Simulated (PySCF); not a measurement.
# Level sweep

Compound: 1,3,5-trioxane, C3H6O3.
Z-matrix (Å and degrees, PBE0-D3(BJ)/def2-SVP geometry), rows numbered from 1:
```
C 
O   1  1.3936
C   2  1.3936  1  110.03
O   3  1.3936  2  111.57  1    56.62
C   4  1.3939  3  110.04  2   -56.53
O   5  1.3935  4  111.60  3    56.52
H   1  1.0972  2  108.05  3  -175.32
H   1  1.1160  2  109.59  3    64.89
H   3  1.1159  2  109.58  1   -64.93
H   3  1.0971  2  108.05  1   175.25
H   5  1.1159  4  109.58  3   -65.02
H   5  1.0971  4  108.06  3   175.13
```

PySCF, dipoles from the SCF density, polarisabilities from static response with core orbitals frozen. Geometry: PBE0-D3(BJ)/def2-SVP, one conformer, isolated molecule.

Reference dipole: 2.080 D (measured, gas; NIST CCCBDB Release 22 (SRD 101), experimental dipoles). Reference polarisability: 7.020 Å³ (measured, gas; NIST CCCBDB Release 22 (SRD 101), experimental polarizabilities). The anisotropy is √(½[(α1 − α2)² + (α2 − α3)² + (α3 − α1)²]).

```
              level  μ (D)  error (%)  α (Å³)  error (%)  anisotropy (Å³)
      LDA/def2-SVPD  1.883       -9.5    7.51       +6.9             0.89
      PBE/def2-SVPD  1.804      -13.3    7.43       +5.9             0.92
    B3LYP/def2-SVPD  1.984       -4.6    7.12       +1.5             0.91
     PBE0/def2-SVPD  1.975       -5.1    7.03       +0.2             0.92
BHandHLYP/def2-SVPD  2.149       +3.3    6.76       -3.6             0.91
CAM-B3LYP/def2-SVPD  2.092       +0.6    7.00       -0.3             0.91
       HF/def2-SVPD  2.292      +10.2    6.41       -8.7             0.88
       PBE0/6-31+G*  2.050       -1.5    6.65       -5.3             0.74
   PBE0/aug-cc-pVDZ  1.876       -9.8    7.20       +2.6             0.92
    PBE0/def2-TZVPD  1.875       -9.9    7.19       +2.4             0.92
```

For the dipole, the smallest error is 0.6% (CAM-B3LYP/def2-SVPD) and the largest 13.3% (PBE/def2-SVPD). For the polarisability, the smallest error is 0.2% (PBE0/def2-SVPD) and the largest 8.7% (HF/def2-SVPD). The dipole runs from 1.80 D (PBE/def2-SVPD) to 2.29 D (HF/def2-SVPD). In one basis (def2-SVPD) the functionals order the polarisability from HF (lowest) to LDA (highest), a spread of 17%. Measured values can belong to vibrating molecules; the computed ones are for one fixed geometry.

Time and hardware: 10 timed runs behind this (inputs of 12 atoms) needed 15 s to 3 min of wall time each (median 86 s), on one thread (processor not recorded). Of these: TDDFT PBE0/6-31+G*, 15 s; TDDFT PBE0/aug-cc-pVDZ, 31 s; TDDFT LDA/def2-SVPD, 69 s; TDDFT CAM-B3LYP/def2-SVPD, 1.7 min; TDDFT B3LYP/def2-SVPD, 2.4 min; TDDFT BHandHLYP/def2-SVPD, 3 min. This isn't a like-for-like benchmark.
